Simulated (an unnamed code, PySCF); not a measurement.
System: C3H2F5, charge 0, multiplicity 2. It need not be the lowest isomer of its formula. SMILES: FC(F)(F)C[C](F)F
Geometry from a B3LYP-D3(BJ)/def2-TZVP (unnamed code) optimisation:
```xyz
10

F      2.3657    -0.7087     0.8995
C      1.3442     0.0266     0.4557
F      1.7975     1.0753    -0.2283
C      0.2580    -0.7622    -0.2031
C     -1.0867    -0.0603    -0.1987
F     -2.0093    -0.8319    -0.8068
F     -1.5209     0.1799     1.0506
F     -1.0501     1.1143    -0.8494
H      0.1415    -1.7041     0.3303
H      0.5207    -0.9801    -1.2445
```
Charge 0, spin multiplicity 2.


Property: enthalpy of formation at 298 K (from the atomisation energy, B3LYP-D3(BJ)/def2-TZVP harmonic zero-point and thermal terms from PySCF, and the atoms' enthalpies of formation in the G2/97 table; no spin-orbit terms, and no core term in the frozen-core levels), in eV. Cores are frozen in the correlated levels unless marked. Open shells are spin-unrestricted. Spin-orbit coupling is left out. No relativistic terms. The coupled-cluster limit lacks core correlation, which all-electron functionals hold. Basis-set limits of correlation are two-point, X^-3; Hartree-Fock from the larger set. [CCSD(T)-MP2]/basis is that difference in the basis named.

```tsv
level	program	enthalpy of formation at 298 K (eV)	minus last row
HF/cc-pVDZ	unnamed code	4.00	13.97
HF/cc-pVTZ	unnamed code	2.97	12.94
PBE/def2-TZVPD	unnamed code	-12.03	-2.06
revPBE-D3(BJ)/def2-TZVPD	unnamed code + dftd3	-10.23	-0.26
revPBE-D4/def2-TZVPD	unnamed code + dftd4	-10.44	-0.47
r2SCAN/def2-TZVPD	unnamed code	-10.56	-0.59
PBE0/STO-3G	unnamed code	-12.99	-3.02
PBE0-D4/def2-TZVP	unnamed code + dftd4	-10.58	-0.61
PBE0/def2-QZVPP	unnamed code	-10.42	-0.45
BHLYP-D4/def2-TZVPD	unnamed code + dftd4	-7.58	2.39
r2SCAN0/def2-TZVPD	unnamed code	-9.19	0.78
HSE06/def2-TZVPD	unnamed code	-10.45	-0.48
wB97X-V/def2-TZVPD	unnamed code	-10.25	-0.28
RPA@PBE/cc-pVQZ	unnamed code	-6.26	3.71
MP2/cc-pVTZ	unnamed code	-10.64	-0.67
SCS-MP2/6-31G	unnamed code	-2.14	7.83
CCSD/6-31G*	unnamed code	-6.80	3.17
CCSD/cc-pVDZ	unnamed code	-5.65	4.32
CCSD(T)/6-31G	unnamed code	-1.63	8.34
CCSD(T)/cc-pVTZ	unnamed code	-8.79	1.18
RI-MP2/CBS(cc-pVTZ,cc-pVQZ)+[CCSD(T)-MP2]/cc-pVTZ	unnamed code	-9.97	0.00
```
